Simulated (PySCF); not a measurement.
**Atomic charges against the basis set**

Species: ethylisocyanate, C3H5NO.
Geometry (PBE0-D3(BJ)/def2-SVP, Å), atoms numbered from 1 in this order:
```
atom  x, y, z in Å
C1    -1.1105   -0.3791    0.0674
C2    -0.1614    0.8052    0.0113
N3     1.2070    0.4299   -0.1243
C4     2.0057   -0.4600   -0.1381
O5     2.8654   -1.2573   -0.1681
H6    -2.1492   -0.0331    0.1761
H7    -1.0440   -0.9797   -0.8523
H8    -0.8751   -1.0314    0.9221
H9    -0.4237    1.4649   -0.8324
H10   -0.2646    1.4218    0.9203
```

PBE0 throughout (PySCF), one geometry, spherical d and f functions. Isolated species at its PBE0-D3(BJ)/def2-SVP geometry (one conformer only). Atoms taken as equivalent share a column and are averaged.

Mulliken charges (e):

| basis | functions | C1 | C2 | N3 | C4 | O5 | H6/H7/H8 | H9/H10 |
| --- | --- | --- | --- | --- | --- | --- | --- | --- |
| STO-3G | 30 | -0.232 | -0.044 | -0.284 | +0.271 | -0.183 | +0.089 | +0.103 |
| 6-31G | 55 | -0.509 | -0.161 | -0.375 | +0.457 | -0.369 | +0.183 | +0.203 |
| 6-31G* | 80 | -0.543 | -0.196 | -0.386 | +0.545 | -0.389 | +0.190 | +0.199 |
| def2-SVP | 95 | -0.132 | +0.099 | -0.246 | +0.165 | -0.183 | +0.060 | +0.059 |
| 6-311+G(2d,p) | 165 | -0.457 | -0.182 | -0.067 | +0.325 | -0.365 | +0.154 | +0.143 |
| def2-TZVP | 185 | -0.370 | -0.094 | -0.163 | +0.235 | -0.258 | +0.131 | +0.128 |

IAO charges (e):

```
        basis  functions      C1      C2      N3      C4      O5  H6/H7/H8  H9/H10
       STO-3G         30  -0.401  -0.173  -0.229  +0.275  -0.198    +0.142  +0.150
        6-31G         55  -0.442  -0.151  -0.280  +0.443  -0.364    +0.155  +0.165
       6-31G*         80  -0.421  -0.129  -0.315  +0.502  -0.385    +0.147  +0.154
     def2-SVP         95  -0.409  -0.125  -0.304  +0.489  -0.378    +0.142  +0.150
6-311+G(2d,p)        165  -0.431  -0.133  -0.318  +0.510  -0.397    +0.151  +0.158
    def2-TZVP        185  -0.432  -0.132  -0.319  +0.512  -0.396    +0.151  +0.157
```

Hirshfeld charges (e):

```json
{"basis": "STO-3G", "functions": "30", "C1": "-0.038", "C2": "+0.086", "N3": "-0.202", "C4": "+0.166", "O5": "-0.129", "H6/H7/H8": "+0.021", "H9/H10": "+0.027"}
{"basis": "6-31G", "functions": "55", "C1": "-0.098", "C2": "+0.023", "N3": "-0.152", "C4": "+0.213", "O5": "-0.216", "H6/H7/H8": "+0.043", "H9/H10": "+0.050"}
{"basis": "6-31G*", "functions": "80", "C1": "-0.097", "C2": "+0.018", "N3": "-0.150", "C4": "+0.217", "O5": "-0.212", "H6/H7/H8": "+0.042", "H9/H10": "+0.048"}
{"basis": "def2-SVP", "functions": "95", "C1": "-0.112", "C2": "+0.006", "N3": "-0.136", "C4": "+0.223", "O5": "-0.213", "H6/H7/H8": "+0.045", "H9/H10": "+0.049"}
{"basis": "6-311+G(2d,p)", "functions": "165", "C1": "-0.111", "C2": "0.000", "N3": "-0.147", "C4": "+0.224", "O5": "-0.218", "H6/H7/H8": "+0.048", "H9/H10": "+0.054"}
{"basis": "def2-TZVP", "functions": "185", "C1": "-0.116", "C2": "-0.001", "N3": "-0.144", "C4": "+0.227", "O5": "-0.218", "H6/H7/H8": "+0.049", "H9/H10": "+0.054"}
```

ESP-fitted charges (e):

```csv
basis,functions,C1,C2,N3,C4,O5,H6/H7/H8,H9/H10
STO-3G,30,-0.380,+0.316,-0.532,+0.560,-0.315,+0.105,+0.017
6-31G,55,-0.414,+0.439,-0.684,+0.807,-0.503,+0.113,+0.007
6-31G*,80,-0.419,+0.400,-0.553,+0.618,-0.399,+0.114,+0.006
def2-SVP,95,-0.370,+0.412,-0.557,+0.636,-0.413,+0.099,-0.002
"6-311+G(2d,p)",165,-0.425,+0.401,-0.532,+0.604,-0.407,+0.115,+0.006
def2-TZVP,185,-0.416,+0.410,-0.536,+0.611,-0.407,+0.112,+0.002
```

Some averages cover members that differ in this geometry, most widely: H6/H7/H8, ESP-fitted in 6-31G +0.094 to +0.123; H6/H7/H8, ESP-fitted in 6-311+G(2d,p) +0.096 to +0.125; H6/H7/H8, ESP-fitted in 6-31G* +0.095 to +0.123; H6/H7/H8, ESP-fitted in def2-SVP +0.081 to +0.108 e.

**Question.** Which scheme is steadiest as the basis changes?

**Answer.** Largest range over the bases for any column: Hirshfeld 0.09 e, IAO 0.24 e, ESP-fitted 0.25 e, Mulliken 0.41 e. Hirshfeld charges move least and Mulliken charges most, counted in e. Without the minimal STO-3G basis the ranges are Hirshfeld 0.02, IAO 0.07, ESP-fitted 0.20, Mulliken 0.41 e.

**Question.** How much do the charges still move between the two largest bases, 6-311+G(2d,p) and def2-TZVP?

**Answer.** At most, over all atoms: Mulliken 0.107 e, IAO 0.002 e, Hirshfeld 0.004 e, ESP-fitted 0.009 e.

**Question.** What do the same runs give for the total energy, the frontier levels and the dipole moment?

**Answer.** 
```
        basis  energy (Eh)  HOMO (eV)  LUMO (eV)  μ (D)
       STO-3G    -243.8381      -4.99       4.18   2.34
        6-31G    -246.9308      -7.74       1.10   3.56
       6-31G*    -247.0167      -7.72       1.36   3.14
     def2-SVP    -246.8422      -7.84       1.18   3.14
6-311+G(2d,p)    -247.0954      -8.01       0.05   3.29
    def2-TZVP    -247.1178      -7.96       0.74   3.22
```

The dipole is fixed by the density alone, so its range of 1.22 D shows that the density itself changes with the basis, not only its division among atoms.

Wall-clock times with 10 atoms in the input: PBE0/STO-3G NMR shielding, 1.9 s; PBE0/6-31G NMR shielding, 3.6 s; PBE0/6-31G* NMR shielding, 4.7 s; PBE0/def2-SVP NMR shielding, 5.3 s; PBE0/6-311+G(2d,p) NMR shielding, 12 s; PBE0/def2-TZVP NMR shielding, 15 s. They ran on one thread of Arm Neoverse V1. The times give a sense of scale, and aren't a controlled comparison. The hosts were shared, so the times are rough.
